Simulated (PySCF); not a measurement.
Gas-phase reaction: C4H8 (1-butene) ⇌ C2H2 (acetylene) + C2H6

Method: PySCF energies (xtb for GFN2) plus ideal-gas RRHO corrections (1 bar). 'Table' is the NASA 1993 thermochemical table (part measured, part estimated). S°(298 K) at PBE0/def2-TZVP differs from the NASA 1993 table for C4H8 (1-butene) (-15 J/mol/K); whether the harmonic model or the table's entry is off was not settled. † marks an energy on the PBE0/def2-TZVP geometry and frequencies; other levels use their own. MP2 and CCSD(T) freeze the core. 6-31G* has spherical d functions here. All species are closed-shell singlets. B3LYP is the form with VWN-RPA correlation. MP2 isn't extrapolated to the basis-set limit; its ΔH°(298 K) is 148.4 kJ in def2-SVP and 142.0 kJ in def2-TZVPP. CCSD(T) isn't extrapolated to the basis-set limit. The harmonic model lacks anharmonicity and excited electronic states, which grow with temperature; levels with a mode under 35 cm⁻¹ are left out. Internal rotation in C4H8 (1-butene), C2H6 is treated as a harmonic vibration of one conformer, which makes the entropy rough.

```
level               ΔH°(298 K), kJ  minus table  ΔG°(2500 K), kJ
------------------  --------------  -----------  ---------------
table                        144.9            -           -162.3
B3LYP/6-31G*                 156.2         11.3           -181.2
B3LYP/def2-TZVP†             135.3         -9.6           -197.7
CCSD(T)/def2-SVP†            152.0          7.1           -180.9
GFN2-xTB                     151.9          7.0           -176.4
M06-2X/def2-TZVP†            148.5          3.6           -184.4
MP2/def2-SVP†                148.4          3.5           -184.5
PBE/def2-TZVP†               155.4         10.5           -177.5
PBE0/def2-SVP†               181.3         36.4           -151.6
PBE0/def2-TZVP               165.0         20.1           -168.0
ωB97M-V/def2-TZVP†           151.6          6.7           -181.4
ωB97X-V/def2-TZVP†           160.4         15.5           -172.5
```
